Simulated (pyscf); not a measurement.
Routes from S=Ge: (SMILES [S]=[Ge]) [singlet] + H₂S (SMILES S)

Candidate steps break at most two bonds and form at most two. Each was searched with GFN2-xTB (tblite) first. PySCF, gas phase, ωB97X-D3(BJ)/def2-SVP geometries. MP2 and CC: frozen core, UHF for open shells. ΔMP2 is the change of the MP2 total energy from the triple- to the quadruple-zeta basis. Energies: CCSD(T)/def2-TZVPP + ΔMP2(QZVPP), kcal/mol, from the separated reactants, singlet surface.

| products | type | ΔE‡ | ΔE | ΔG‡ 298 K | ΔG‡ 900 K | ν‡ (cm⁻¹) |
|---|---|---|---|---|---|---|
| HS–Ge:–SH [singlet] | addition across a multiple bond or ene-type step | 12.7 | -16.5 | 20.1 | 38.3 | 1266i |
| S=GeH–SH | insertion | 44.2 | -5.8 | 51.5 | 68.8 | 1379i |

Row 1: On the reactant side the descent ends in a complex, 5.7 kcal/mol under the separated species and 12.9 kcal/mol under the saddle at ωB97X-D3(BJ)/def2-TZVP. Row 2: On the reactant side the descent ends in a complex, 5.7 kcal/mol under the separated species and 48.8 kcal/mol under the saddle at ωB97X-D3(BJ)/def2-TZVP. 

ΔG‡ counts both mirror images of the saddle in row 1 but only one in row 2, whose saddle is chiral too.

Plain bond fissions and candidates not yet searched are not listed, and one of them may be faster. Each barrier is that of the saddle found; lower ones may exist. The CCSD(T) − MP2 part came from the unnamed code, without density fitting, on the same reference. The frozen core leaves the outer d or s,p core shells of the metals and heavy elements correlated in the MP2 and CC values, and def2-TZVPP describes them poorly, which can shift differences by a few kcal/mol. Elements up to Kr have no core potential and no relativistic terms here.
